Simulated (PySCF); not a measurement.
**Property card for `[C-]#[N+]C=C`**

Species: C₃H₃N.
SMILES with atom numbers: `[C-:1]#[N+:2][CH:3]=[CH2:4]` (hydrogens: H5 on C3; H6, H7 on C4)

Some functional groups and rings: isocyanide and C=C double bond.

**GFN2-xTB geometry**

* Point group of the GFN2-xTB geometry: Cs
* Rotational constants A, B, C of the GFN2-xTB geometry: 51.492, 5.525, 4.989 GHz

**PBE0/def2-SVPD ground state and vertical TDDFT (core frozen in the response) (PySCF)**

* Dipole moment: 3.53 D
* HOMO energy: -8.24 eV
* LUMO energy: -1.43 eV
* HOMO–LUMO gap: 6.81 eV
* Lowest singlet excitation: 6.27 eV (198 nm, f = 0.023)
* Strongest line among the 8 lowest singlet transitions: S2 at 6.50 eV (191 nm, f = 0.391)
* Lowest triplet excitation (Tamm–Dancoff): 3.77 eV
* Static isotropic polarisability: 42.7 au
* Electronic spatial extent ⟨r²⟩ about the centre of nuclear charge: 261 bohr²

Monoisotopic mass from the formula: 53.0265 u.

The vertical singlet–triplet gap S1 − T1 is 2.50 eV (TDDFT singlet less Tamm–Dancoff triplet; S1: HOMO−1→LUMO, weight 0.99; T1: HOMO→LUMO, weight 0.96). The polarisability is 6.32 Å³ as a volume (1 au = 0.148185 Å³), or 1.52 au for each of the 28 electrons. The rotational constants make it an asymmetric top with κ = (2B − A − C)/(A − C) = -0.98, nearer the prolate limit (−1). With B = h/(8π²I), that is 505.379 GHz u Å² over I, the principal moments of inertia are 9.8, 91.5 and 101.3 u Å² (most abundant isotopes). The 8 singlets span 6.27 to 8.65 eV, and their oscillator strengths add up to 0.50.

Isolated species at its GFN2-xTB geometry, gas phase.

For the TDDFT job (PBE0/def2-SVPD), on one thread of an Arm Neoverse V1, on a shared host, this took 4.4 s wall.
